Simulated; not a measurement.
# Counterpoise correction, worked out

The pair of CH₂O (SMILES C=O, atoms 1–4) and HCN (SMILES C#N, atoms 5–7), both closed shells, in one local arrangement (a lower one may exist), relaxed at PBE0-D4/def2-TZVP:

```
atom    x (Å)    y (Å)    z (Å)
  C1   0.1270   0.2214  -1.6438
  O2   0.0215   0.9369  -0.6873
  H3   0.1950   0.6328  -2.6675
  H4   0.1614  -0.8805  -1.5507
  C5  -0.1674  -0.2873   2.1664
  N6  -0.2273  -0.8671   3.1536
  H7  -0.1099   0.2438   1.2293
```

Basis: def2-TZVPPD; cores frozen in the correlated methods.

CCSD(T) total energies in eV:

| system | geometry | basis functions | energy |
| --- | --- | --- | --- |
| pair | pair | all | -5649.79609 |
| CH₂O | as in the pair | all (partner as ghosts) | -3111.36434 |
| HCN | as in the pair | all (partner as ghosts) | -2538.24730 |
| CH₂O | as in the pair | its own | -3111.35236 |
| HCN | as in the pair | its own | -2538.24239 |
| CH₂O | free (PBE0-D4 minimum) | its own | -3111.34807 |
| HCN | free (PBE0-D4 minimum) | its own | -2538.24348 |

Work out the interaction energy with and without the counterpoise correction, the superposition error, and the binding energy from the relaxed fragments.

Without correction: -5649.79609 − (-3111.35236) − (-2538.24239) = -0.20134 eV.
With correction (each fragment in the whole basis): -5649.79609 − (-3111.36434) − (-2538.24730) = -0.18445 eV = -4.25 kcal/mol.
The superposition error is the difference, 0.01689 eV, 8 % of the uncorrected value: each fragment borrows its partner's functions.
Deformation from the free shapes: -0.00429 eV for CH₂O and 0.00109 eV for HCN (a small negative value is possible, since the free shapes are minima of another method).
Binding energy from relaxed fragments: -0.18445 + (-0.00429) + 0.00109 = -0.18765 eV = -4.33 kcal/mol (electronic, without zero-point energy; negative means bound). For comparison, the corrected interaction energy by CCSD(T) at an estimated basis limit (MP2 extrapolated from triple and quadruple zeta, plus CCSD(T) − MP2 in triple zeta) is -0.199 eV; triple zeta with the correction binds less.

T1 diagnostic: at most 0.016.

For scale, one of the runs: CCSD(T)/def2-TZVPPD, 202 basis functions (an equivalent command: `dft run in.yaml --threads 2`). Hardware: 2 CPU threads, shared host. Wall time 61 s; peak host memory 2.7 GiB.
